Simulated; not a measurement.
Stretching the Si2–F1 bond in SiF4 (SMILES F[Si](F)(F)F) (multiplicity 1 held, fragments rigid). Energies count from the point at 1.567 Å.
Geometry at that point (charge 0, multiplicity 1):
```xyz
5

F      0.431     1.159    -0.963
Si     0.000     0.000     0.000
F     -0.550     0.608     1.336
F     -1.119    -0.858    -0.684
F      1.239    -0.909     0.311
```

Restricted levels (R-, RO-) in cc, def2 and unpolarised 6-31G sets keep to the state of the molecule at rest. Unrestricted levels (U-) break spin symmetry where that is lower. Curves can end on different states.

Frozen-core correlation.

Run with an electronic-structure code. Each number belongs to the level named beside it.

Energies in kcal/mol.

| R (Å) | U-HF/cc-pV(D+d)Z | R-MP2/cc-pV(D+d)Z | R-SCS-MP2/cc-pV(D+d)Z | U-CCSD/cc-pV(D+d)Z | U-CCSD(T)/cc-pV(D+d)Z |
|---|---|---|---|---|---|
| 1.254 | 89.5 | 98.1 | 97.9 | 96.8 | 97.4 |
| 1.411 | 16.5 | 20.4 | 20.3 | 19.8 | 20.1 |
| 1.567 | 0.0 | 0.0 | 0.0 | 0.0 | 0.0 |
| 1.724 | 8.8 | 5.4 | 5.4 | 5.9 | 5.5 |
| 1.881 | 28.6 | 22.3 | 22.2 | 23.2 | 22.3 |
| 2.116 | 64.8 | 54.4 | 54.0 | 55.7 | 54.1 |
| 2.351 | 96.1 | 85.6 | 84.9 | 87.4 | 85.4 |
| 2.743 | 112.5 | 127.3 | 125.7 | 127.9 | 125.2 |
| 3.135 | 116.4 | 155.6 | 152.8 | 145.0 | 145.2 |
| 3.605 | 117.5 | 174.1 | 169.2 | 149.3 | 150.2 |
| 4.232 | 117.6 | 176.0 | 166.8 | 150.0 | 151.0 |
| 5.016 | 117.7 | 156.9 | 141.0 | 150.2 | 151.2 |

Doubts at one or more of the structures used: a spin-contaminated determinant (U-HF/cc-pV(D+d)Z, U-CCSD/cc-pV(D+d)Z, U-CCSD(T)/cc-pV(D+d)Z); a restricted determinant that unrestricted orbitals would lower (R-MP2/cc-pV(D+d)Z, R-SCS-MP2/cc-pV(D+d)Z); T1 above 0.05 (U-CCSD/cc-pV(D+d)Z, U-CCSD(T)/cc-pV(D+d)Z); the program's own flag: other amplitudes (U-CCSD/cc-pV(D+d)Z, U-CCSD(T)/cc-pV(D+d)Z).
